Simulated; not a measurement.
# SiO⁺, quartet: stretch scan

Starting geometry (PBE0/def2-TZVP stationary point for this spin):

```xyz
2

Si    0.0000    0.0000    0.0000
O     0.0000    0.0000    1.7135
```

From there O2 moves along the line of the two atoms named below, all else staying in place; atoms are numbered as listed. Energies are in eV, counted from the starting geometry at the same level.

Basis 6-31G. Correlated methods freeze the noble-gas cores. Prefix R: restricted or restricted open-shell reference; prefix U: unrestricted. Active spaces: valence = (9e, 8o) chosen from the atoms' valence shells.

Coupled cluster chose its determinant by trial CCSD, here up to 0.13 eV above the lowest Hartree–Fock solution of its kind, and MP2 stands on that determinant too. The determinant at some points fills πx and πy unequally, so it is a mixture of Σ and Δ, which weighs on every level built on one determinant. Runs in a small pair space aren't shown, since their orbitals change along the scan. A value is left out where its run failed or describes another state than the reference as far as symmetry and spin tell, or, spin-broken singlets apart, can't be checked. The reference follows the lowest state, whose symmetry changes from Σ⁺ or Δ to Π between 2.083 and 2.366.

Full CI is exact within this basis and frozen core; it isn't the basis-set limit. The frozen core follows each run's orbitals, which can shift R against U totals by a few meV.

| distance Si1-O2 (Å) | full CI | unpaired electrons (full CI) | error RMP2 | error BCCD(T) | error RCCSDT | error UCCSDT | error UCCSDT(Q) | error NEVPT2 (valence space) |
| --- | --- | --- | --- | --- | --- | --- | --- | --- |
| 1.346 | 5.270 | 3.38 | -0.043 | -0.032 | -0.031* | -0.024* | 0.001* | -0.033 |
| 1.539 | 1.246 | 3.42 | -0.019 | -0.008* | -0.018* | -0.012* | -0.002* | -0.021 |
| 1.714 | 0.000 | 3.45 | 0.000 | 0.000 | 0.000* | 0.000* | 0.000* | 0.000 |
| 1.869 | -0.310 | 3.47 | 0.434 | -0.029 | -0.001* | 0.000* | 0.001* | 0.026 |
| 2.083 | -0.361 | 3.44 | – | – | – | – | – | – |
| 2.366 | -0.719 | 3.04 | -0.143 | -0.242 | -0.046 | -0.039 | 0.011 | 0.062 |
| 2.779 | -0.752 | 3.04 | -0.155 | -0.244 | -0.046 | -0.039 | 0.011 | 0.127 |
| 3.207 | -0.654 | 3.04 | -0.169 | -0.247 | -0.046 | -0.039 | 0.011 | 0.133 |
| 3.684 | -0.554 | 3.04 | -0.181 | -0.249 | -0.046 | -0.039 | 0.011 | 0.118 |
| 4.617 | -0.441 | 3.04 | -0.194 | -0.250 | -0.046 | -0.040 | 0.011 | 0.100 |
| 5.752 | -0.403 | 3.04 | -0.196 | -0.251 | -0.046 | -0.040 | 0.011 | 0.096 |

An asterisk marks runs whose energy the program itself flagged as in doubt.

Unpaired electrons are Σ n²(2−n)² over natural occupations. Errors are those of relative energies. In total energy the starting point itself misses full CI by: RMP2 0.792, BCCD(T) 0.254, RCCSDT 0.047, UCCSDT 0.039, UCCSDT(Q) -0.012, NEVPT2 (valence space) 0.413 eV.

Spread of the error over the points with a reference, to 5.752 Å (largest less smallest): UCCSDT(Q) 0.012 (10 of 11 points), UCCSDT 0.040 (10 of 11 points), RCCSDT 0.046 (10 of 11 points), NEVPT2 (valence space) 0.166 (10 of 11 points), BCCD(T) 0.251 (10 of 11 points), RMP2 0.630 (10 of 11 points) eV.

Going outwards, the relative energy of BCCD(T) first misses by more than 0.043 eV (1 kcal/mol) at 2.366 Å.

Going outwards, the relative energy of RCCSDT first misses by more than 0.043 eV (1 kcal/mol) at 2.366 Å.

Going outwards, the relative energy of NEVPT2 (valence space) first misses by more than 0.043 eV (1 kcal/mol) at 2.366 Å.

Time and hardware: 266 timed runs behind this (inputs of 2 atoms) needed 0.18 s to 3.3 min of wall time each (median 1.8 s), on one thread of Intel Xeon 6975P-C. For example: PBE0/6-31G (11 runs), 0.36 to 1.9 s each; CCSD(T)/6-31G (22 runs), 0.85 to 1.5 s each; BCCD(T)/6-31G (11 runs), 1 to 1.6 s each; PBE/6-31G (11 runs), 0.63 to 5.5 s each; CCSDT(Q)/6-31G (22 runs), 2.3 to 5.5 s each; CCSDTQ/6-31G (22 runs), 19 s to 3.3 min each. Launch command: `dft run in.yaml --threads 1 --pin off --events-out ev --progress --plain --max-ram 2393MiB`. This isn't a like-for-like benchmark. The hosts were shared, and the program was a development build.
